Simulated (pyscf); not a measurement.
O=B–F + HF → HO–B(F)–F, an addition across a multiple bond or ene-type step (singlet surface; F–H broken, H–O, B–F formed). PySCF, gas phase, ωB97X-D3(BJ)/def2-SVP geometries. MP2 and CC: frozen core, UHF for open shells. ΔMP2 is the change of the MP2 total energy from the triple- to the quadruple-zeta basis. Energies in kJ/mol from the separated reactants.

Small-basis levels: PySCF, no dispersion term, spherical d functions. AM1 to PM7: differences of heats of formation from MOPAC. Cost: rough CPU time at the saddle relative to B3LYP/6-31G*, from one job on a shared machine.

```json
[
 {"level": "SVWN5/6-31G*", "barrier": "-92.3", "reaction energy": "-333.4", "cost": "0.9"},
 {"level": "BP86/6-31G*", "barrier": "-35.1", "reaction energy": "-278.3", "cost": "1"},
 {"level": "PBE/6-31G*", "barrier": "-43.6", "reaction energy": "-286.6", "cost": "1"},
 {"level": "B3LYP/3-21G", "barrier": "[?]", "reaction energy": "-352.6", "cost": "0.8"},
 {"level": "B3LYP/6-31G*", "barrier": "-20.4", "reaction energy": "-287.9", "cost": "1"},
 {"level": "M06-2X/6-31G*", "barrier": "-20.4", "reaction energy": "-300.8", "cost": "2"},
 {"level": "PM3", "barrier": "[?]", "reaction energy": "-233.3", "cost": "–"},
 {"level": "CCSD(T)/def2-TZVPP + ΔMP2(QZVPP)", "barrier": "[?]", "reaction energy": "-250.1", "cost": "–"}
]
```

Task: Some entries are withheld; supply them.

Result: 
- B3LYP/3-21G, barrier: -90.1
- PM3, barrier: 109.5
- CCSD(T)/def2-TZVPP + ΔMP2(QZVPP), barrier: 28.6

Against the last row the barrier runs from -121.0 (SVWN5/6-31G*) to +80.8 kJ/mol (PM3); B3LYP/6-31G* happens to lie closest here (49.0 kJ/mol apart). At SVWN5/6-31G*, BP86/6-31G*, PBE/6-31G*, B3LYP/3-21G, B3LYP/6-31G*, M06-2X/6-31G* this geometry lies under one side, so the entry may be no barrier of that level: it is a single point on another level's saddle. CCSD(T)/def2-TZVPP + ΔMP2(QZVPP) has limits of its own. On the reactant side the descent ends in a complex, 25.7 kJ/mol under the separated species and 40.8 kJ/mol under the saddle at ωB97X-D3(BJ)/def2-TZVP. At ωB97X-D3(BJ) the barrier from the zero used here is 15.1 kJ/mol. One saddle was located; it need not be the lowest between these sides. The CCSD(T) − MP2 part came from the unnamed code, without density fitting, on the same reference.
